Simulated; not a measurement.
**Which is lower?**

The two ends of one reaction step of CH₄FNOS, singlet (PBE0-D4/def2-TZVP).

A:

H1  (-0.877, 0.609, -1.071)
O2  (-0.751, -0.307, -0.730)
C3  (0.150, -0.303, 0.228)
N4  (0.361, -1.519, 0.727)
S5  (0.960, 1.050, 0.785)
H6  (-0.039, 2.148, -0.526)
F7  (-0.687, 2.270, -1.243)
H8  (1.029, -1.639, 1.466)
H9  (-0.146, -2.308, 0.365)
(Å)

B:

H1  (-1.017, 1.121, -1.336)
O2  (-0.755, -0.300, -0.736)
C3  (0.073, -0.363, 0.160)
N4  (0.390, -1.521, 0.759)
S5  (0.965, 1.033, 0.795)
H6  (0.363, 1.902, -0.043)
F7  (-1.014, 2.058, -1.544)
H8  (1.070, -1.573, 1.495)
H9  (-0.076, -2.357, 0.451)
(Å)

Program: an electronic-structure code. Basis: def2-TZVPP. Cores are frozen in the correlated methods. B3LYP uses VWN-RPA correlation.

Problem. Which structure is lower at CCSD(T), and by how much? (Judge from chemistry; the value comes from the calculation.)

Solution. The calculation gives: B, by 1.04 kcal/mol (electronic energy, against the other). By their contacts, A is a complex of CH₃NOS ([NH2][C]([OH])[S]) + HF and B is a complex of CH₃NOS ([NH2][C]([O])[SH]) + HF.

Problem. Do the other methods give the same order? (A judgement: the text doesn't fix the answer.)

Solution. Computed: Not all: SPW92, PBE-D4, r2SCAN-D4, PBE0-D4, r2SCAN0-D4, wB97M-V, PBE-QIDH give the other order.

```csv
method,E(B) − E(A) (kcal/mol)
SPW92,3.08
PBE-D4,0.16
BLYP-D4,-1.44
r2SCAN-D4,0.13
B97M-V,-0.65
PBE0-D4,0.53
B3LYP-D4,-0.91
r2SCAN0-D4,0.56
BHLYP-D4,-0.79
CAM-B3LYP-D4,-0.76
wB97X-V,-0.96
wB97M-V,0.14
B2PLYP,-0.96
PBE-QIDH,0.27
RPA on PBE,-1.59
HF,-2.43
MP2,-0.53
CCSD,-1.35
CCSD(T),-1.04
```

The T1 diagnostic stays at or below 0.015.

Labels in which every atom is bracketed show which atoms are joined, not bond orders.

For scale, one of the runs: CCSD(T)/def2-TZVPP, 222 basis functions (an equivalent command: `dft run in.yaml --threads 4`). Time: 110 s of wall clock on 4 CPU threads; the host was shared. Peak host memory: 3.7 GiB.
